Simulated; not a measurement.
in.yaml

```yaml
crystal:
  periodic: [false, false, false]
  atoms:
    - {symbol: N, position_ang: [0.002336, -0.316664, 1.294227]}
    - {symbol: Ga, position_ang: [0.001441, -0.112137, -0.444907]}
    - {symbol: P, position_ang: [0.049451, -0.107366, -2.650968]}
    - {symbol: H, position_ang: [-0.053229, 0.536167, 1.801649]}
basis:
  gaussian: {orbitals: STO-3G, point_charges: [{charge: 1.00, position_ang: [4.669, -0.325, 0.760]}]}
hamiltonian: {xc: pbe0}
correlation: {active_space: {window: {electrons: 2, orbitals: 2}}}
```

```sh
$ dft run in.yaml --threads 1 --pin off --events-out ev --progress --plain --max-ram 2393MiB
```

(1) One thing in this input was set wrong on purpose, beside settings that are merely unusual. What is the gravest fault, and what does the program do?

Answers

(1) Active space on a functional. How the run ends: refused.
```
Error: invalid value for `correlation.active_space`: it starts from restricted Hartree–Fock orbitals; set hamiltonian.xc: hf without magnetization.spin_polarized
```

Run time: the run behind this (4 atoms in its input) lasted 0.03 s of wall time on one thread of Arm Neoverse V1. The host was shared, and the program was a development build.
